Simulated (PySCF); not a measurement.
Molecule: `C=COC`, C₃H₆O.

Atoms are numbered as in `[CH2:1]=[CH:2][O:3][CH3:4]` (H(Xn): hydrogen on atom n). Ha(C1) is cis to O3; Hb(C1) is trans to O3.

Geometry PBE0-D3(BJ)/def2-SVP throughout; GIAO in PySCF 2.14, gas phase, one conformer, non-relativistic; equivalent atoms averaged; functional PBE0.

Q: How do the shifts δ (against TMS, H2O at the same level) depend on the basis set? (ppm; last column core-seconds on shared hosts with different chips, so compare them loosely)

A: 
| basis set | functions | C2 | C1 | C4 | O3 | H(C2) | Hb(C1) | Ha(C1) | H(C4) | core-s |
| --- | --- | --- | --- | --- | --- | --- | --- | --- | --- | --- |
| STO-3G | 26 | 120.6 | 84.2 | 48.4 | 42.0 | 5.93 | 4.06 | 3.66 | 2.44 | 1.9 |
| 6-31G | 48 | 147.7 | 84.6 | 50.9 | 92.5 | 6.98 | 4.12 | 4.17 | 3.71 | 3.4 |
| pcSseg-0 | 48 | 166.5 | 94.7 | 56.8 | 113.9 | 6.93 | 4.06 | 4.08 | 3.92 | 2.2 |
| 6-31G* | 68 | 144.5 | 81.0 | 50.8 | 88.0 | 6.57 | 3.74 | 3.86 | 3.42 | 4.2 |
| def2-SVP | 86 | 149.2 | 82.2 | 50.3 | 109.4 | 6.36 | 3.74 | 3.78 | 3.29 | 5.2 |
| cc-pVDZ | 86 | 150.0 | 83.0 | 50.7 | 113.7 | 6.50 | 3.84 | 3.86 | 3.33 | 3.9 |
| pcSseg-1 | 98 | 160.1 | 86.6 | 53.3 | 119.1 | 6.60 | 4.02 | 4.01 | 3.44 | 12 |
| 6-311+G(2d,p) | 144 | 158.0 | 84.2 | 52.2 | 110.6 | 6.85 | 4.00 | 4.03 | 3.46 | 10 |
| aug-cc-pVDZ | 146 | 151.5 | 81.6 | 50.7 | 105.7 | 6.99 | 4.15 | 4.13 | 3.56 | 7.7 |
| def2-TZVP | 160 | 159.4 | 84.9 | 53.3 | 115.4 | 6.81 | 4.03 | 4.06 | 3.41 | 12 |
| IGLO-III | 200 | 163.2 | 87.4 | 54.3 | 113.9 | 6.85 | 4.06 | 4.08 | 3.48 | 11 |
| cc-pVTZ | 204 | 158.2 | 84.9 | 52.9 | 117.0 | 6.74 | 4.05 | 4.05 | 3.41 | 12 |
| pcSseg-2 | 228 | 164.6 | 88.3 | 55.0 | 114.8 | 6.86 | 4.11 | 4.11 | 3.46 | 19 |

Q: Which nucleus moves most, in ppm?

A: O3 (ether oxygen): from 42.0 ppm with STO-3G to 119.1 ppm with pcSseg-1. The smallest spread is 0.41 ppm, at Hb(C1). Proton shifts span only some 12 ppm, so a few tenths of a ppm matter as much there as several ppm in carbon.

Q: Taking the largest basis, pcSseg-2 (228 functions), as the yardstick, rank the others by their worst heavy-atom deviation.

A: IGLO-III 1.3 ppm (200 functions), pcSseg-1 4.5 ppm (98 functions), def2-TZVP 5.2 ppm (160 functions), cc-pVTZ 6.3 ppm (204 functions), pcSseg-0 6.3 ppm (48 functions), 6-311+G(2d,p) 6.6 ppm (144 functions), aug-cc-pVDZ 13.1 ppm (146 functions), cc-pVDZ 14.5 ppm (86 functions), def2-SVP 15.4 ppm (86 functions), 6-31G 22.3 ppm (48 functions), 6-31G* 26.8 ppm (68 functions), STO-3G 72.9 ppm (26 functions).

A small basis that lands close on one nucleus may do so by chance; judge by the trend and by all nuclei.

Hardware used for the timed runs behind this: one thread of Arm Neoverse V1 (where recorded). Some machines were shared with other jobs.
